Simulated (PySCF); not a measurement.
Constitutional and geometric isomers with formula C3H6O. Gas-phase values, no solvent. One relaxed conformer stands for each flexible species; it need not be the lowest. Strings in code marks are SMILES.

Calculation: PySCF with B3LYP-D3(BJ)/def2-TZVP. All candidates: neutral, multiplicity 1. B3LYP has the VWN-RPA correlation part, as in Gaussian. Excitations are Tamm–Dancoff values on a coarser integration grid. The basis has no diffuse functions, so Rydberg states are missing or too high.

```json
{
 "HOMO": "-6.50 eV",
 "HOMO–LUMO gap": "7.12 eV",
 "T1 excitation (TDA)": "4.50 eV"
}
```

Problem. Identify which member has these values.
A) `CC(C)=O`
B) `C=COC` (C–C–O–C torsion 0°)
C) `C/C=C/O` (C–C–O–H torsion 180°)
D) `C/C=C\O` (C–C–O–H torsion 0°)

Solution. B, `C=COC` (C–C–O–C torsion 0°). The others give `C/C=C\O` (C–C–O–H torsion 0°): -6.25 eV, 6.71 eV, 4.41 eV; `CC(C)=O`: -6.99 eV, 6.36 eV, 3.88 eV; `C/C=C/O` (C–C–O–H torsion 180°): -6.11 eV, 6.70 eV, 4.24 eV
